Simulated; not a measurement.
Born–Oppenheimer molecular dynamics of BCl2H2 (5 atoms, charge 0, multiplicity 2). It starts at the highest image of a converged band. Of that band: A vibrational analysis at the climbing image gives 2 clearly imaginary modes (1052i, 76i cm⁻¹): a point of higher order. A lower path may pass nearby, or the ends, which weren't checked, may share the extra mode.

Computed with UKS BLYP/6-31G*.

```json
{
 "ensemble": "NVE (velocity Verlet)",
 "time step": "0.5 fs",
 "steps asked": "200",
 "starting velocities drawn for": "300 K",
 "seed": "2313"
}
```

First frame:

```xyz
5
Properties=species:S:1:pos:R:3
B 0.000 -0.007 -0.042
H 0.000 -0.001 1.397
Cl 1.547 0.003 -0.874
Cl -1.547 0.003 -0.874
H 0.000 0.001 2.374
```

Question: What does the run give?

Answer: All steps were run.

```yaml
steps_done: 200
time_covered: 100 fs
mean_temperature_over_the_second_half: 762 K
spread_of_the_potential_energy_over_the_second_half: 3.0 meV per atom
mean_potential_energy_of_the_second_half_above_the_start: -35.8 meV per atom
```

The conserved energy stayed within 0.05 meV per atom of its start (net change -0.0054 meV per atom), so the integration is sound. The kinetic energy rose, since the run started high on the potential surface and went downhill. It ends in pieces (BCl2H + H), so much of that is their flight and rotation, not heat. A run of 0.1 ps of so small a system gives no equilibrium averages.

Question: What happens to the structure?

Answer: Between its relaxed ends the band would form H2–H5 and break B1–H2. These pairs go: H2–H5 0.98 → 7.34 Å, B1–H2 1.44 → 1.18 Å. In the last frame they stand as before the step (other bonds may differ from the relaxed reactants and products). It ends as BCl2H + H. Pairs count as bonded within 1.25 times the sum of covalent radii (0.12 Å more for H–H). Another seed would give other details.

Question: How do temperature and energy run in time?

Answer: 
```
time (fs)  T (K)  potential energy less start (eV)  conserved less start (meV/atom)
        0    300                             0.000                             0.00
        8    182                             0.046                             0.03
       16    496                            -0.076                             0.01
       24    733                            -0.168                            -0.02
       32    745                            -0.172                             0.02
       40    792                            -0.191                             0.04
       48    741                            -0.171                             0.01
       56    794                            -0.192                            -0.01
       64    783                            -0.187                             0.03
       72    715                            -0.161                             0.03
       80    806                            -0.196                            -0.02
       88    805                            -0.196                             0.00
       96    678                            -0.146                             0.05
```

Time of the run: 2.9 min on 1 thread of Intel(R) Xeon(R) 6975P-C (Granite Rapids) (shared host), peak memory 0.13 GiB.
